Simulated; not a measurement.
Born–Oppenheimer molecular dynamics of F$_{2}$H$_{2}$Si (5 atoms, charge 0, multiplicity 1). It starts at the highest image of a converged band. Of that band: Neighbouring images differ by up to 1.8 eV, so the band resolves the path poorly. A vibrational analysis at the climbing image gives one clearly imaginary mode, 1212i cm⁻¹: a first-order saddle point.

All numbers below come from an electronic-structure code, RKS B3LYP-D4/def2-SVP.

```
ensemble                      : NVE (velocity Verlet)
time step                     : 0.5 fs
steps asked                   : 200
starting velocities drawn for : 300 K
seed                          : 10781
```

Frames 1 fs apart, positions in Å, forces in eV/Å.

Velocities at 75.0 fs (Å/ps):

```
Si -3.78 1.53 -5.02
F 5.50 1.60 8.76
H -22.40 15.06 6.13
F 2.54 -5.33 -0.09
H -23.94 12.59 -29.69
```

```xyz
5
Properties=species:S:1:pos:R:3:forces:R:3 time_fs=75.0 energy_less_start_eV=-0.211 T=844
Si -0.009 -0.153 -0.952 -0.60 1.03 0.80
F 1.183 0.163 1.969 0.03 -0.06 0.00
H 1.217 0.540 2.817 -0.08 -0.01 -0.17
F -0.671 1.241 -0.268 0.51 -0.96 -0.58
H -1.116 -1.111 -0.427 0.13 0.00 -0.05
5
Properties=species:S:1:pos:R:3:forces:R:3 time_fs=76.0 energy_less_start_eV=-0.216 T=858
Si -0.013 -0.151 -0.957 -0.54 0.91 0.74
F 1.189 0.165 1.978 0.03 -0.02 0.08
H 1.195 0.555 2.822 -0.07 -0.06 -0.26
F -0.669 1.235 -0.268 0.46 -0.81 -0.52
H -1.139 -1.098 -0.457 0.13 -0.02 -0.05
5
Properties=species:S:1:pos:R:3:forces:R:3 time_fs=77.0 energy_less_start_eV=-0.222 T=872
Si -0.017 -0.149 -0.962 -0.47 0.76 0.66
F 1.194 0.167 1.987 0.02 0.00 0.10
H 1.171 0.570 2.825 -0.07 -0.07 -0.27
F -0.666 1.229 -0.268 0.40 -0.64 -0.44
H -1.161 -1.086 -0.487 0.12 -0.05 -0.05
5
Properties=species:S:1:pos:R:3:forces:R:3 time_fs=78.0 energy_less_start_eV=-0.227 T=885
Si -0.022 -0.147 -0.966 -0.38 0.59 0.56
F 1.200 0.168 1.996 0.01 -0.03 0.04
H 1.147 0.584 2.825 -0.06 -0.04 -0.21
F -0.663 1.223 -0.269 0.32 -0.45 -0.35
H -1.182 -1.074 -0.518 0.11 -0.08 -0.04
5
Properties=species:S:1:pos:R:3:forces:R:3 time_fs=79.0 energy_less_start_eV=-0.231 T=895
Si -0.026 -0.144 -0.970 -0.28 0.40 0.45
F 1.206 0.170 2.005 0.01 -0.07 -0.05
H 1.122 0.597 2.823 -0.07 0.01 -0.12
F -0.659 1.216 -0.270 0.23 -0.24 -0.24
H -1.202 -1.063 -0.549 0.10 -0.10 -0.04
5
Properties=species:S:1:pos:R:3:forces:R:3 time_fs=80.0 energy_less_start_eV=-0.232 T=899
Si -0.030 -0.142 -0.974 -0.17 0.19 0.33
F 1.211 0.171 2.013 0.02 -0.11 -0.13
H 1.097 0.611 2.820 -0.07 0.05 -0.05
F -0.656 1.210 -0.271 0.14 -0.01 -0.13
H -1.221 -1.053 -0.581 0.09 -0.11 -0.03
5
Properties=species:S:1:pos:R:3:forces:R:3 time_fs=81.0 energy_less_start_eV=-0.231 T=897
Si -0.035 -0.139 -0.978 -0.06 -0.04 0.19
F 1.217 0.173 2.022 0.02 -0.11 -0.13
H 1.071 0.625 2.817 -0.07 0.05 -0.04
F -0.653 1.203 -0.272 0.03 0.23 0.00
H -1.239 -1.044 -0.613 0.08 -0.12 -0.03
5
Properties=species:S:1:pos:R:3:forces:R:3 time_fs=82.0 energy_less_start_eV=-0.228 T=888
Si -0.040 -0.136 -0.982 0.06 -0.28 0.05
F 1.222 0.174 2.031 0.00 -0.07 -0.06
H 1.044 0.639 2.813 -0.06 0.01 -0.11
F -0.649 1.197 -0.273 -0.08 0.47 0.14
H -1.256 -1.036 -0.645 0.08 -0.12 -0.02
5
Properties=species:S:1:pos:R:3:forces:R:3 time_fs=83.0 energy_less_start_eV=-0.222 T=873
Si -0.044 -0.134 -0.986 0.17 -0.53 -0.10
F 1.228 0.175 2.040 -0.04 -0.01 0.04
H 1.017 0.653 2.808 -0.03 -0.06 -0.21
F -0.646 1.190 -0.274 -0.19 0.71 0.28
H -1.273 -1.029 -0.677 0.08 -0.11 -0.02
5
Properties=species:S:1:pos:R:3:forces:R:3 time_fs=84.0 energy_less_start_eV=-0.214 T=852
Si -0.049 -0.131 -0.990 0.28 -0.78 -0.24
F 1.233 0.177 2.048 -0.08 0.05 0.12
H 0.989 0.667 2.801 0.01 -0.11 -0.29
F -0.642 1.185 -0.275 -0.30 0.93 0.42
H -1.288 -1.023 -0.710 0.09 -0.09 -0.01
5
Properties=species:S:1:pos:R:3:forces:R:3 time_fs=85.0 energy_less_start_eV=-0.205 T=828
Si -0.053 -0.129 -0.994 0.38 -1.02 -0.39
F 1.239 0.178 2.057 -0.10 0.08 0.14
H 0.962 0.680 2.792 0.04 -0.14 -0.31
F -0.639 1.179 -0.276 -0.41 1.14 0.56
H -1.303 -1.019 -0.743 0.09 -0.07 0.00
5
Properties=species:S:1:pos:R:3:forces:R:3 time_fs=86.0 energy_less_start_eV=-0.195 T=804
Si -0.057 -0.128 -0.998 0.47 -1.23 -0.52
F 1.244 0.180 2.066 -0.11 0.06 0.10
H 0.935 0.692 2.779 0.03 -0.11 -0.27
F -0.636 1.174 -0.276 -0.50 1.32 0.68
H -1.317 -1.014 -0.775 0.10 -0.04 0.01
```

Of the whole run (100 fs, mean temperature of the second half 863 K): The conserved energy stayed within 0.03 meV per atom of its start (net change 0.0036 meV per atom), so the integration is sound. The kinetic energy rose, since the run started high on the potential surface and went downhill. It ends in pieces (FH + FHSi), so much of that is their flight and rotation, not heat. A run of 0.1 ps of so small a system gives no equilibrium averages. The orbitals stay closed-shell, which can raise the energy where a bond breaks towards radicals; this wasn't checked here.

The run took 2.9 min on 1 thread of Arm Neoverse V2 (shared host), peak memory 0.096 GiB.
